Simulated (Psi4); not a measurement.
# AlH3F− (SMILES [H][Al-]([H])([H])[F]): a chain of runs, part 2 of 2

Psi4 1.11. The steps go on from the part before.

**3. The harmonic vibrations at SVWN-RPA/6-31+G(d) (density fitting, Cartesian functions) (run 2)**

The input, job.py:

```python
import psi4

psi4.set_memory('1600 MB')
psi4.set_num_threads(1)
psi4.set_output_file('psi4.out', False)

geom = psi4.geometry("""
-1 1
Al
F 1 1.737505
H 1 1.650381 2 108.35672
H 1 1.650378 3 110.55165 2 118.61197
H 1 1.650383 4 110.56568 3 -122.77128
""")

psi4.set_options({
    'basis': '6-31+G*',
    'reference': 'rks',
    't': 298.15,
    'rotational_symmetry_number': 3,
})

result, w = psi4.frequencies("svwn", molecule=geom, return_wfn=True)
print('E =', round(result, 9))
print('wavenumbers / cm^-1:', w.frequencies().np.round(1))
for k in ('ZPVE', 'ENTHALPY', 'GIBBS FREE ENERGY'):
    print(f'{k}: {psi4.variable(k):.8f} Eh')
```

Run with:

```sh
$ python job.py
```

psi4.out (excerpt; [...] marks lines left out):

```text
[...]
  Running in c1 symmetry.
[...]
  Nuclear repulsion =   53.923955267264759
[...]
  Multiplicity = 1
[...]
  Nalpha       = 13
  Nbeta        = 13
[...]
    Number of basis functions: 48
[...]
   @DF-RKS iter   1:  -342.79058249312993   -5.07272e-01   1.16451e-02 DIIS/ADIIS
[...]
  -Total Gradient:
     Atom            X                  Y                   Z
    ------   -----------------  -----------------  -----------------
       1        0.000003140731    -0.000009188015     0.000061716254
       2        0.000000389325     0.000003191423    -0.000059992467
       3       -0.000009497910     0.000000329695    -0.000034737210
       4        0.000004068630     0.000010108139    -0.000052756443
       5       -0.000002453153     0.000001373035    -0.000037372409
[...]
   @DF-RKS iter  10:  -342.95436820197364   -2.84217e-13   3.95988e-09 DIIS
[...]
  @DF-RKS Final Energy:  -342.95436820197364
   => Energetics <=
    Nuclear Repulsion Energy =             53.9239552672647591
    One-Electron Energy =                -591.7001253140379049
    Two-Electron Energy =                 223.9575507052902026
    DFT Exchange-Correlation Energy =     -29.1357488604906898
    Empirical Dispersion Energy =           0.0000000000000000
    VV10 Nonlocal Energy =                  0.0000000000000000
    Total Energy =                       -342.9543682019736366
[...]
  ==> Harmonic Vibrational Analysis <==
[...]
  Freq [cm^-1]                 532.6588            533.5448            652.6824
[...]
  IR activ [km/mol]            71.6877             72.6607             26.8283
[...]
  Freq [cm^-1]                 733.8708            734.3606            770.4991
[...]
  IR activ [km/mol]            194.5338            195.4277            419.0959
[...]
  Freq [cm^-1]                1646.9457           1647.1987           1701.6500
[...]
  IR activ [km/mol]            605.6351            605.5629            93.1766
[...]
  Total E_0, Enthalpy at 0 [K]                                                         -342.93397083 [Eh]
[...]
  Total H, Enthalpy at  298.15 [K]                                                     -342.92936528 [Eh]
[...]
  Total G, Gibbs energy at  298.15 [K]                                                 -342.95726752 [Eh]
[...]
```

Standard output:

```text
Warning: used thermodynamics relations inappropriate for low-frequency modes: ['532.6588' '533.5448']
E = -342.954368202
wavenumbers / cm^-1: [ 532.7  533.5  652.7  733.9  734.4  770.5 1646.9 1647.2 1701.7]
ZPVE: 0.02039737 Eh
ENTHALPY: -342.92936528 Eh
GIBBS FREE ENERGY: -342.95726752 Eh
```

It took 12 s on 1 thread of Intel Xeon 6975P-C (Granite Rapids), shared host; peak memory 0.28 GiB.

**4. Summary of results**

This closing draws on all 2 parts.

```
                                                                          quantity             value
                                  run 1, SVWN-RPA/6-31+G*: total energy at the end     -342.95437 Eh
                                              run 1, SVWN-RPA/6-31+G*: HOMO energy          -1.55 eV
                                              run 1, SVWN-RPA/6-31+G*: LUMO energy           3.47 eV
    run 1, SVWN-RPA/6-31+G*: HOMO–LUMO gap (to an unbound level, set by the basis)           5.01 eV
                               run 2, SVWN-RPA/6-31+G*: lowest harmonic wavenumber          533 cm⁻¹
                              run 2, SVWN-RPA/6-31+G*: highest harmonic wavenumber         1702 cm⁻¹
                                        run 2, SVWN-RPA/6-31+G*: zero-point energy       53.6 kJ/mol
run 2, SVWN-RPA/6-31+G*: ideal-gas entropy at 298.15 K (symmetry number 3 as used)  58.7 cal/(mol K)
```

In words: The optimisation (run 1, SVWN-RPA/6-31+G*) took 5 steps and changed the energy by -0.043 eV. All 9 modes (run 2, SVWN-RPA/6-31+G*) are real, so the shape is a minimum at this level.
